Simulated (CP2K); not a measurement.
**SOF2 (thionyl fluoride): URI-MP2/ccGRB-D (density fitting, core potential, ngrids 4, wfc cutoff 150 Ry)**

Aim: the energy difference between two shapes of SOF2 (thionyl fluoride) at URI-MP2/ccGRB-D (density fitting, core potential, ngrids 4, wfc cutoff 150 Ry), from 2 runs. 

The results are computed with CP2K 2026.2.

## Step 1: The structure to begin with

The species is SOF2 (4 atoms), meant as a singlet with charge 0. As SMILES, `O=S(F)F`. Geometry: relaxed at PBE0-D4/def2-TZVP.

Bond lengths: O1–S2 1.419 Å, S2–F3 1.588 Å, S2–F4 1.588 Å. Angles: O1–S2–F3 106.5°, O1–S2–F4 106.4°, F3–S2–F4 93.0°.

## Step 2: The energy at URI-MP2/ccGRB-D (density fitting, core potential, ngrids 4, wfc cutoff 150 Ry)

run.inp reads:

```
&GLOBAL
  PROJECT run
  RUN_TYPE ENERGY
  PRINT_LEVEL MEDIUM
&END GLOBAL
&FORCE_EVAL
  METHOD Quickstep
  &DFT
    BASIS_SET_FILE_NAME BASIS_ccGRB_UZH
    POTENTIAL_FILE_NAME POTENTIAL_UZH
    AUTO_BASIS RI_AUX MEDIUM
    CHARGE 0
    MULTIPLICITY 1
    LSD T
    &QS
      METHOD GAPW_XC
      EPS_DEFAULT 1.0E-10
    &END QS
    &MGRID
      CUTOFF 250
      REL_CUTOFF 40
      NGRIDS 4
    &END MGRID
    &POISSON
      PERIODIC NONE
      POISSON_SOLVER MULTIPOLE
    &END POISSON
    &SCF
      SCF_GUESS ATOMIC
      EPS_SCF 1.0E-06
      MAX_SCF 60
      ADDED_MOS 3
      &DIAGONALIZATION
        ALGORITHM STANDARD
      &END DIAGONALIZATION
      &MIXING
        METHOD DIRECT_P_MIXING
        ALPHA 0.4
      &END MIXING
    &END SCF
    &XC
      &XC_FUNCTIONAL NONE
      &END XC_FUNCTIONAL
      &HF
        FRACTION 1
        &SCREENING
          EPS_SCHWARZ 1.0E-09
          SCREEN_ON_INITIAL_P F
        &END SCREENING
        &INTERACTION_POTENTIAL
          POTENTIAL_TYPE COULOMB
        &END INTERACTION_POTENTIAL
        &MEMORY
          MAX_MEMORY 1050
        &END MEMORY
      &END HF
      &WF_CORRELATION
        &RI_MP2
        &END RI_MP2
        MEMORY 900
        &INTEGRALS
          ERI_METHOD GPW
          &WFC_GPW
            CUTOFF 150
            REL_CUTOFF 35
          &END WFC_GPW
        &END INTEGRALS
      &END WF_CORRELATION
    &END XC
    &PRINT
      &MOMENTS
        PERIODIC F
        REFERENCE COM
        MAX_MOMENT 1
      &END MOMENTS
      &MO ON
        ENERGIES T
        OCCUPATION_NUMBERS T
        NDIGITS 6
        &EACH
          QS_SCF 0
        &END EACH
        ADD_LAST NUMERIC
      &END MO
      &HIRSHFELD OFF
      &END HIRSHFELD
    &END PRINT
  &END DFT
  &SUBSYS
    &CELL
      ABC [angstrom] 9.1 8.2 9.3
      PERIODIC NONE
    &END CELL
    &COORD
      O      5.578400     3.986800     3.509550
      S      4.494700     3.494000     4.281650
      F      3.521600     4.724400     4.527750
      F      4.989300     3.475600     5.790450
    &END COORD
    &KIND O
      BASIS_SET ccGRB-D-q6
      POTENTIAL GTH-PBE0-q6
    &END KIND
    &KIND S
      BASIS_SET ccGRB-D-q6
      POTENTIAL GTH-PBE0-q6
    &END KIND
    &KIND F
      BASIS_SET ccGRB-D-q7
      POTENTIAL GTH-PBE0-q7
    &END KIND
  &END SUBSYS
&END FORCE_EVAL
```

Run with:

```sh
OMP_NUM_THREADS=1 cp2k.psmp -i run.inp -o run.out
```

Standard output (excerpt; [...] marks lines left out):

```text
CP2K| version string:                                       CP2K version 2026.2
[...]
 GLOBAL| Method name                                                        CP2K
[...]
 GLOBAL| Run type                                                         ENERGY
[...]
 DFT| Spin unrestricted (spin-polarized) Kohn-Sham calculation               UKS
 DFT| Multiplicity                                                             1
[...]
 DFT| Charge                                                                   0
[...]
 QS| Method:                                                             GAPW_XC
[...]
 QS| Density cutoff [a.u.]:                                                125.0
[...]
 QS| Relative density cutoff [a.u.]:                                        20.0
[...]
                             - Atoms:                                          4
[...]
                             - Spherical basis functions:                     52
[...]
 Number of electrons:                                                         13
[...]
     1 P_Mix/Diag. 0.40E+00    0.8     0.50037124       -73.7359749273 -7.37E+01
[...]
    16 DIIS/Diag.  0.98E-06    0.3     0.00000069       -73.4330458113 -2.63E-11
  *** SCF run converged in    16 steps ***
[...]
  Overlap energy of the core charge distribution:               0.00000063165880
  Self energy of the core charge distribution:               -196.29202484866187
  Core Hamiltonian energy:                                     53.91490879204875
  Hartree energy:                                              83.01623457022792
  Exchange-correlation energy:                                  0.00000000000000
  Hartree-Fock Exchange energy:                               -14.07216495653999
[...]
  Ideal and single determinant S**2 :                    0.000000      -0.000000
[...]
                     Mulliken Population Analysis
 #  Atom  Element  Kind  Atomic population (alpha,beta) Net charge  Spin moment
       1     O        1         3.208079     3.208079    -0.416159     0.000000
       2     S        2         2.530646     2.530646     0.938708     0.000000
       3     F        3         3.630572     3.630572    -0.261145     0.000000
       4     F        3         3.630702     3.630702    -0.261404     0.000000
 # Total charge and spin       13.000000    13.000000    -0.000000     0.000000
[...]
  Dipole moment [Debye]
    X= -0.1447214E+01 Y= -0.1673265E+01 Z=  0.1669014E-01  Total=      2.2123571
[...]
 ENERGY| Total FORCE_EVAL ( QS ) energy [hartree]            -74.092758559561631
[...]
```

It took 29 s on 1 thread of Arm Neoverse V1, shared host; peak memory 0.45 GiB.

## Step 3: The distorted shape, same level

run.inp reads:

```
&GLOBAL
    PROJECT_NAME run
    RUN_TYPE ENERGY
    PRINT_LEVEL MEDIUM
&END GLOBAL
&FORCE_EVAL
    METHOD QUICKSTEP
    &DFT
        BASIS_SET_FILE_NAME BASIS_ccGRB_UZH
        POTENTIAL_FILE_NAME POTENTIAL_UZH
        AUTO_BASIS RI_AUX MEDIUM
        CHARGE 0
        MULTIPLICITY 1
        UKS T
        &QS
            METHOD GAPW_XC
            EPS_DEFAULT 1.0E-10
        &END QS
        &MGRID
            CUTOFF 250
            REL_CUTOFF 40
            NGRIDS 4
        &END MGRID
        &POISSON
            PERIODIC NONE
            POISSON_SOLVER MULTIPOLE
        &END POISSON
        &SCF
            SCF_GUESS ATOMIC
            EPS_SCF 1.0E-06
            MAX_SCF 60
            ADDED_MOS 3
            &DIAGONALIZATION
                ALGORITHM STANDARD
            &END DIAGONALIZATION
            &MIXING
                METHOD DIRECT_P_MIXING
                ALPHA 0.4
            &END MIXING
        &END SCF
        &XC
            &XC_FUNCTIONAL NONE
            &END XC_FUNCTIONAL
            &HF
                FRACTION 1
                &SCREENING
                    EPS_SCHWARZ 1.0E-09
                    SCREEN_ON_INITIAL_P F
                &END SCREENING
                &INTERACTION_POTENTIAL
                    POTENTIAL_TYPE COULOMB
                &END INTERACTION_POTENTIAL
                &MEMORY
                    MAX_MEMORY 1050
                &END MEMORY
            &END HF
            &WF_CORRELATION
                &RI_MP2
                &END RI_MP2
                MEMORY 900
                &INTEGRALS
                    ERI_METHOD GPW
                    &WFC_GPW
                        CUTOFF 150
                        REL_CUTOFF 35
                    &END WFC_GPW
                &END INTEGRALS
            &END WF_CORRELATION
        &END XC
        &PRINT
            &MOMENTS
                PERIODIC F
                REFERENCE COM
                MAX_MOMENT 1
            &END MOMENTS
            &MO ON
                ENERGIES T
                OCCUPATION_NUMBERS T
                NDIGITS 6
                &EACH
                    QS_SCF 0
                &END EACH
                ADD_LAST NUMERIC
            &END MO
            &HIRSHFELD OFF
            &END HIRSHFELD
        &END PRINT
    &END DFT
    &SUBSYS
        &CELL
            ABC [angstrom] 9 8.4 9.3
            PERIODIC NONE
        &END CELL
        &COORD
            O      5.484606     4.010876     3.504123
            S      4.565238     3.539882     4.181435
            F      3.515394     4.909310     4.430637
            F      4.863666     3.490691     5.795877
        &END COORD
        &KIND O
            BASIS_SET ccGRB-D-q6
            POTENTIAL GTH-PBE0-q6
        &END KIND
        &KIND S
            BASIS_SET ccGRB-D-q6
            POTENTIAL GTH-PBE0-q6
        &END KIND
        &KIND F
            BASIS_SET ccGRB-D-q7
            POTENTIAL GTH-PBE0-q7
        &END KIND
    &END SUBSYS
&END FORCE_EVAL
```

Run with:

```sh
OMP_NUM_THREADS=1 cp2k.psmp -i run.inp -o run.out
```

Standard output (excerpt; [...] marks lines left out):

```text
CP2K| version string:                                       CP2K version 2026.2
[...]
 GLOBAL| Method name                                                        CP2K
[...]
 GLOBAL| Run type                                                         ENERGY
[...]
 DFT| Spin unrestricted (spin-polarized) Kohn-Sham calculation               UKS
 DFT| Multiplicity                                                             1
[...]
 DFT| Charge                                                                   0
[...]
 QS| Method:                                                             GAPW_XC
[...]
 QS| Density cutoff [a.u.]:                                                125.0
[...]
 QS| Relative density cutoff [a.u.]:                                        20.0
[...]
                             - Atoms:                                          4
[...]
                             - Spherical basis functions:                     52
[...]
 Number of electrons:                                                         13
[...]
     1 P_Mix/Diag. 0.40E+00    0.8     0.51152592       -73.6990186866 -7.37E+01
[...]
    17 DIIS/Diag.  0.71E-06    0.3     0.00000062       -73.3488036401 -6.55E-12
  *** SCF run converged in    17 steps ***
[...]
  Overlap energy of the core charge distribution:               0.00003036199283
  Self energy of the core charge distribution:               -196.29202484866187
  Core Hamiltonian energy:                                     54.42417591781990
  Hartree energy:                                              82.69003535339792
  Exchange-correlation energy:                                  0.00000000000000
  Hartree-Fock Exchange energy:                               -14.17102042462351
[...]
  Ideal and single determinant S**2 :                    0.000000      -0.000000
[...]
                     Mulliken Population Analysis
 #  Atom  Element  Kind  Atomic population (alpha,beta) Net charge  Spin moment
       1     O        1         3.141683     3.141683    -0.283367     0.000000
       2     S        2         2.478327     2.478327     1.043347     0.000000
       3     F        3         3.716090     3.716090    -0.432181     0.000000
       4     F        3         3.663899     3.663899    -0.327799     0.000000
 # Total charge and spin       13.000000    13.000000    -0.000000     0.000000
[...]
 ENERGY| Total FORCE_EVAL ( QS ) energy [hartree]            -74.000398088081795
[...]
```

It took 29 s on 1 thread of Arm Neoverse V1, shared host; peak memory 0.45 GiB.

## Step 4: Summary of results

At URI-MP2/ccGRB-D (density fitting, core potential, ngrids 4, wfc cutoff 150 Ry):

| quantity | value |
| --- | --- |
| first shape: total energy | -74.09276 Eh |
| first shape: dipole moment (of the density that the program reports) | 2.21 D |
| first shape: HOMO energy (Hartree–Fock orbitals) | -13.38 eV |
| first shape: LUMO energy (Hartree–Fock orbitals) | 3.22 eV |
| first shape: HOMO–LUMO gap (Hartree–Fock orbitals) | 16.60 eV |
| first shape: correlation energy | -659.7 mEh |
| distorted shape: total energy | -74.00040 Eh |
| distorted shape: dipole moment (of the density that the program reports) | 2.74 D |
| distorted shape: HOMO energy (Hartree–Fock orbitals) | -13.59 eV |
| distorted shape: LUMO energy (Hartree–Fock orbitals) | 2.90 eV |
| distorted shape: HOMO–LUMO gap (Hartree–Fock orbitals) | 16.49 eV |
| distorted shape: correlation energy | -651.6 mEh |
| energy change with the atoms displaced | 2.513 eV |

With the atoms displaced the energy rises by 2.51 eV (242 kJ/mol). The first shape isn't relaxed at this level, so the change isn't measured from a minimum.
